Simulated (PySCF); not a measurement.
Gas-phase reaction: 2 Al(CH₃)₂OH ⇌ Al₂O₂ + 2 H + 4 CH₃

Energies from PySCF, thermal terms from the rigid-rotor harmonic-oscillator model, ideal gas at 1 bar. † marks an energy on the PBE0/def2-TZVP geometry and frequencies. MP2 freezes the core. Open shells (unrestricted): H (multiplicity 2), CH₃ (multiplicity 2); the rest are closed-shell singlets. Al(CH₃)₂OH: computed as isolated molecules; such fragments, hydroxides, amides, oligomers or adducts are transient or little studied in the gas. MP2 isn't extrapolated to the basis-set limit. Strong static correlation: Al₂O₂.

PBE0/def2-QZVP† gives ΔH°(298 K) = 1391 kJ.

Problem. What do MP2/def2-TZVPP†, BLYP/def2-TZVP†, r2SCAN/def2-TZVP† give?

Solution. MP2/def2-TZVPP†: 1382 kJ; BLYP/def2-TZVP†: 1286 kJ; r2SCAN/def2-TZVP†: 1329 kJ. For scale, ΔH°(298 K) is 1391 kJ at this level, 1451 kJ at ωB97M-V/def2-TZVP†, and runs from 1110 to 1567 kJ over the 17 levels computed.
